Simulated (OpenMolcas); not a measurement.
# A workflow on NH (imidogen)

Wanted: a series of 9 runs (ROHF/6-31G*, CASSCF(6,5)/6-31G*, CASPT2(6,5)/6-31G*, CASPT2[IPEA 0](6,5)/6-31G*, SC-NEVPT2(6,5)/6-31G*, PC-NEVPT2(6,5)/6-31G*, MC-PDFT[tPBE](6,5)/6-31G*, MRCI(6,5)/6-31G*, and more) of NH (imidogen). 

The results are computed with OpenMolcas 26.06.

## (1) The structure to begin with

NH has 2 atoms, charge 0, and is taken as a triplet. As SMILES, `[NH]`. The N1–H2 distance was set to 1.813 Å, away from the relaxed value.

## (2) A single-point energy at ROHF/6-31G(d) (spherical functions) (run 1)

step1.input reads:

```
* HN Hartree-Fock
&GATEWAY
BasLib=$CurrDir
Coord
2
angstrom
N        0.000000       0.000000      -0.777190
H        0.000000       0.000000       1.036210
Basis=6-31Gs
Group=NoSym
&SEWARD
&SCF
UHF
Spin=3
PrOrbitals=1 1
&RASSCF
FileOrb=$Project.UnaOrb
Spin=3
Nactel=2 0 0
Inactive=3
Ras2=2
OutOrbitals=Canonical
OrbListing=Nothing
```

The basis set 6-31G* is read from a file made from the Basis Set Exchange's data (not shown).

On the command line:

```
$ export MOLCAS_MEM=1860
$ pymolcas step1.input > step1.log
```

Output:

```text
--- Start Module: gateway ---
[...]
--- Stop Module: gateway /rc=_RC_ALL_IS_WELL_ ---
[...]
      Basis functions           16
[...]
--- Start Module: scf ---
[...]
       Convergence after  16 Iterations
[...]
::    Total SCF energy                                -54.8851449057
[...]
      Total spin, S                                     1.2415034195
[...]
--- Stop Module: scf /rc=_RC_ALL_IS_WELL_ ---
[...]
--- Start Module: rasscf ---
[...]
      Number of active orbitals                  2
[...]
      Spin quantum number                      1.0
[...]
      Active orbitals                            2
[...]
      Number of CSFs                             1
[...]
      Number of root(s) required                 1
[...]
      Convergence after 10 iterations
[...]
      printout of CI-coefficients larger than  0.05 for root  1
      energy=     -54.813321
      conf/sym  11     Coeff  Weight
             1  uu   1.00000 1.00000
      Natural orbitals and occupation numbers for root  1
      sym 1:   1.000000   1.000000
      ************************************************************************************************************************
      *                                                    Final results                                                     *
[...]
::    RASSCF root number  1 Total energy:    -54.81332091
[...]
      Total electronic charge=    8.000000
      Total            charge=   -0.000000
[...]
      Dipole Moment (debye):
      Origin of the operator (angstrom)=    0.0000    0.0000   -0.6554
                   X= -5.8491E-13               Y= -5.9037E-14               Z=  6.7093E-01           Total=  6.7093E-01
      Quadrupole Moment (debye*angstrom):
[...]
--- Stop Module: rasscf /rc=_RC_ALL_IS_WELL_ ---
[...]
```

Run time: 6.9 s. Hardware: 1 thread of AMD EPYC 7R43 (Zen 3), shared host; peak memory 0.36 GiB.

## (3) A single-point energy at CASSCF(6,5)/6-31G(d) (spherical functions) (run 2)

step2.inp reads:

```
* HN CASSCF
>>> EXPORT MOLCAS_PRINT=2
&GATEWAY
BASLIB=$CurrDir
COORD
2
angstrom
N        0.000000       0.000000      -0.777190
H        0.000000       0.000000       1.036210
BASIS=6-31Gs
GROUP=NoSym
&SEWARD
&RASSCF
FILEORB=$CurrDir/step1.RasOrb
SPIN=3
NACTEL=6 0 0
INACTIVE=1
RAS2=5
ORBLISTING=Nothing
ORBAPPEAR=Compact
```

The basis set 6-31G* is read from a file made from the Basis Set Exchange's data (not shown).

On the command line:

```
$ export MOLCAS_MEM=1860
$ pymolcas step2.inp > step2.log
```

Output:

```text
--- Start Module: gateway ---
[...]
--- Stop Module: gateway /rc=_RC_ALL_IS_WELL_ ---
--- Start Module: seward ---
[...]
      Basis functions           16
--- Stop Module: seward /rc=_RC_ALL_IS_WELL_ ---
[...]
--- Start Module: rasscf ---
[...]
      Number of active orbitals                  5
[...]
      Spin quantum number                      1.0
[...]
      Active orbitals                            5
[...]
      Number of CSFs                            45
[...]
      Number of root(s) required                 1
[...]
      Convergence after  8 iterations
[...]
      printout of CI-coefficients larger than  0.05 for root  1
      energy=     -54.900698
      conf/sym  11111     Coeff  Weight
             1  22uu0  -0.88411 0.78166
             8  2uduu   0.21697 0.04707
            14  2uudu  -0.12527 0.01569
            15  2uuud  -0.17693 0.03131
            30  20uu2   0.35122 0.12336
      Natural orbitals and occupation numbers for root  1
      sym 1:   1.998560   1.659077   1.000000   1.000000   0.342363
      ************************************************************************************************************************
      *                                                    Final results                                                     *
[...]
::    RASSCF root number  1 Total energy:    -54.90069755
[...]
      Total electronic charge=    8.000000
      Total            charge=   -0.000000
[...]
      Dipole Moment (debye):
      Origin of the operator (angstrom)=    0.0000    0.0000   -0.6554
                   X= -3.7441E-13               Y= -1.8277E-15               Z=  3.2942E-01           Total=  3.2942E-01
      Quadrupole Moment (debye*angstrom):
[...]
--- Stop Module: rasscf /rc=_RC_ALL_IS_WELL_ ---
[...]
```

Wall time 4.8 s (1 thread of AMD EPYC 7R43 (Zen 3), shared host); peak memory 0.36 GiB.

Runs 3 to 6 aren't shown in full; the table further down has their settings and results.

## (4) A single-point energy at MC-PDFT[tPBE](6,5)/6-31G(d) (spherical functions) (run 7)

step7.inp reads:

```
&GATEWAY
  BasLib = $CurrDir
  Coord
  2
  angstrom
  N        0.000000       0.000000      -0.777190
  H        0.000000       0.000000       1.036210
  Basis = 6-31Gs
  Group = NoSym

&SEWARD

&RASSCF
  FileOrb = $CurrDir/step2.RasOrb
  Spin = 3
  Nactel = 6 0 0
  Inactive = 1
  Ras2 = 5
  OrbListing = Nothing
  OrbAppear = Compact

&MCPDFT
  KSDFT = T:PBE
```

The basis set 6-31G* is read from a file made from the Basis Set Exchange's data (not shown).

On the command line:

```
$ export MOLCAS_MEM=1860
$ pymolcas step7.inp > step7.log
```

Output:

```text
--- Start Module: gateway ---
[...]
--- Stop Module: gateway /rc=_RC_ALL_IS_WELL_ ---
[...]
      Basis functions           16
[...]
--- Start Module: rasscf ---
[...]
      Number of active orbitals                  5
[...]
      Spin quantum number                      1.0
[...]
      Active orbitals                            5
[...]
      Number of CSFs                            45
[...]
      Number of root(s) required                 1
[...]
      Convergence after  4 iterations
[...]
      printout of CI-coefficients larger than  0.05 for root  1
      energy=     -54.900698
      conf/sym  11111     Coeff  Weight
             1  22uu0  -0.88411 0.78166
             8  2uduu   0.21697 0.04707
            14  2uudu  -0.12527 0.01569
            15  2uuud  -0.17693 0.03131
            30  20uu2   0.35122 0.12336
      Natural orbitals and occupation numbers for root  1
      sym 1:   1.998560   1.659077   1.000000   1.000000   0.342363
      ************************************************************************************************************************
      *                                                    Final results                                                     *
[...]
::    RASSCF root number  1 Total energy:    -54.90069755
[...]
      Total electronic charge=    8.000000
      Total            charge=   -0.000000
[...]
      Dipole Moment (debye):
      Origin of the operator (angstrom)=    0.0000    0.0000   -0.6554
                   X= -3.6697E-13               Y=  7.3208E-16               Z=  3.2942E-01           Total=  3.2942E-01
      Quadrupole Moment (debye*angstrom):
[...]
--- Stop Module: rasscf /rc=_RC_ALL_IS_WELL_ ---
[...]
--- Start Module: mcpdft ---
[...]
::    MCPDFT root number  1 Total energy:    -55.04200781
--- Stop Module: mcpdft /rc=_RC_ALL_IS_WELL_ ---
[...]
```

Wall time 5.1 s (1 thread of AMD EPYC 7R43 (Zen 3), shared host); peak memory 0.37 GiB.

Run 8 isn't shown in full; the table further down has it.

## (5) The energy at MRACPF(6,5)/6-31G(d) (spherical functions) (run 9)

step9.inp reads:

```
>>> EXPORT MOLCAS_PRINT=2
&GATEWAY
BASLIB=$CurrDir
COORD
2
angstrom
N        0.000000       0.000000      -0.777190
H        0.000000       0.000000       1.036210
BASIS=6-31Gs
GROUP=NoSym
&SEWARD
&RASSCF
FILEORB=$CurrDir/step2.RasOrb
SPIN=3
NACTEL=6 0 0
INACTIVE=1
RAS2=5
ORBLISTING=Nothing
ORBAPPEAR=Compact
&MOTRA
LUMORB
FROZEN=1
&GUGA
ELECTRONS=6
SPIN=3
INACTIVE=0
ACTIVE=5
CIALL=1
&MRCI
ACPF
```

The basis set 6-31G* is read from a file made from the Basis Set Exchange's data (not shown).

On the command line:

```
$ export MOLCAS_MEM=1860
$ pymolcas step9.inp > step9.log
```

Output:

```text
--- Start Module: gateway ---
[...]
      Basis functions           16
[...]
      Number of active orbitals                  5
[...]
      Spin quantum number                      1.0
[...]
      Active orbitals                            5
[...]
      Number of CSFs                            45
[...]
      Number of root(s) required                 1
[...]
      Convergence after  4 iterations
[...]
      printout of CI-coefficients larger than  0.05 for root  1
      energy=     -54.900698
      conf/sym  11111     Coeff  Weight
             1  22uu0  -0.88411 0.78166
             8  2uduu   0.21697 0.04707
            14  2uudu  -0.12527 0.01569
            15  2uuud  -0.17693 0.03131
            30  20uu2   0.35122 0.12336
      Natural orbitals and occupation numbers for root  1
      sym 1:   1.998560   1.659077   1.000000   1.000000   0.342363
      ************************************************************************************************************************
      *                                                    Final results                                                     *
[...]
::    RASSCF root number  1 Total energy:    -54.90069755
[...]
      Dipole Moment (debye):
      Origin of the operator (angstrom)=    0.0000    0.0000   -0.6554
                   X= -3.6697E-13               Y=  7.3208E-16               Z=  3.2942E-01           Total=  3.2942E-01
      Quadrupole Moment (debye*angstrom):
[...]
--- Start Module: guga ---
[...]
       USE THE DEFAULT ACPF G-VALUE GFAC=  0.33333333333333331
[...]
    MR ACPF CALCULATION.
[...]
            REFERENCE CI ENERGY:   -54.90069755
[...]
        ACPF CORRELATION ENERGY:    -0.09468268
                    ACPF ENERGY:   -54.99538024
[...]
      Total electronic charge=    8.000000
      Total            charge=   -0.000000
[...]
  ACPF State   1     Total energy:    -54.99538024
[...]
```

Wall time 5.1 s (1 thread of AMD EPYC 7R43 (Zen 3), shared host); peak memory 0.37 GiB.

## (6) Overview of the runs

```csv
run,level,active rule,inactive,energy (Eh),dipole moment (D) of the reference,wall time
1,ROHF/6-31G* (spherical functions),–,–,-54.813321,0.67,6.9 s
2,"CASSCF(6,5)/6-31G* (spherical functions)",full valence,1,-54.900698,0.33,4.8 s
3,"CASPT2(6,5)/6-31G* (spherical functions)",full valence,1,-54.982093,0.33,4.8 s
4,"CASPT2[IPEA 0](6,5)/6-31G* (spherical functions)",full valence,1,-54.987716,0.33,4.8 s
5,"SC-NEVPT2(6,5)/6-31G* (spherical functions)",full valence,1,-54.976468,0.33,4.8 s
6,"PC-NEVPT2(6,5)/6-31G* (spherical functions)",full valence,1,-54.977089,0.33,4.8 s
7,"MC-PDFT[tPBE](6,5)/6-31G* (spherical functions)",full valence,1,-55.042008,0.33,5.1 s
8,"MRCI(6,5)/6-31G* (spherical functions)",full valence,1,-54.993295,0.33,5.1 s
9,"MRACPF(6,5)/6-31G* (spherical functions)",full valence,1,-54.995380,0.33,5.1 s
```

## (7) What came out

| quantity | value |
| --- | --- |
| run 9, MRACPF(6,5)/6-31G*: total energy | -54.99538 Eh |
| run 9, MRACPF(6,5)/6-31G*: dipole moment (CASSCF density) | 0.33 D |

What this shows: Below the ROHF energy at the same shape and in the same basis (6-31G*): CASSCF(6,5) -87.4 mEh; CASPT2(6,5) -168.8 mEh; CASPT2[IPEA 0](6,5) -174.4 mEh; SC-NEVPT2(6,5) -163.1 mEh; PC-NEVPT2(6,5) -163.8 mEh; MRCI(6,5) -180.0 mEh. Active-space methods hold only the correlation inside their space unless a perturbation or CI step follows. All runs together took 46 s, the longest 6.9 s.
